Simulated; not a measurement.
Input (revPBE/def2-TZVPD):

Input:
```yaml
crystal:
  periodic: [false, false, false]
  atoms:
    - {symbol: C, position_ang: [0.00050689, -0.00132078, 0.55496514]}
    - {symbol: F, position_ang: [-0.01645668, 1.26857246, -0.12029224]}
    - {symbol: F, position_ang: [1.10642385, -0.61968926, -0.12581178]}
    - {symbol: F, position_ang: [-1.09030510, -0.64800268, -0.12387274]}
basis:
  gaussian:
    orbitals: def2-TZVPD
hamiltonian:
  xc: {name: revPBE}
total_charge: -1
output: {forces: true}
```

End of the output:

```
WARN dft: RAYON_NUM_THREADS=4 ignored (pool sized by the plan → 4); use --threads N
Functional definition: revPBE
integrals: 0.05 GiB planned
765 factors; their error is unknown
mean field: 0.48 GiB planned
mean field evaluation 1: about -9187.0941 eV, gradient 2.9e1 eV
mean field evaluation 2: about -9185.3861 eV, gradient 4.8e1 eV
mean field evaluation 4: about -9188.4992 eV, gradient 2.8e0 eV
mean field evaluation 8: about -9188.5102 eV, gradient 2.6e-2 eV
mean field evaluation 16: about -9188.5102 eV, gradient 6.4e-5 eV
mean field -9188.51016832 eV, -337.6715204897 hartree, gradient 6.4e-5 eV, S^2 0.000000; 0 other end points of the search recorded, 0 dependent functions left out
the calculation of the forces begins
reference -9188.51021276 eV, -337.6715221230 hartree; 17, 17 occupied and 140, 140 virtual orbitals, 765 factors
Total energy: -9188.51021276 eV, -337.6715221230 hartree
Atom 0 at     0.000507    -0.001321     0.554965 Å, force     0.000348    -0.000960     0.379920 eV/Å
Atom 1 at    -0.016457     1.268572    -0.120292 Å, force    -0.007776     0.594727    -0.125238 eV/Å
Atom 2 at     1.106424    -0.619689    -0.125812 Å, force     0.518533    -0.290248    -0.127795 eV/Å
Atom 3 at    -1.090305    -0.648003    -0.123873 Å, force    -0.511104    -0.303519    -0.126886 eV/Å
Dipole moment:    -0.000243     0.000632    -0.265814 e Å
```
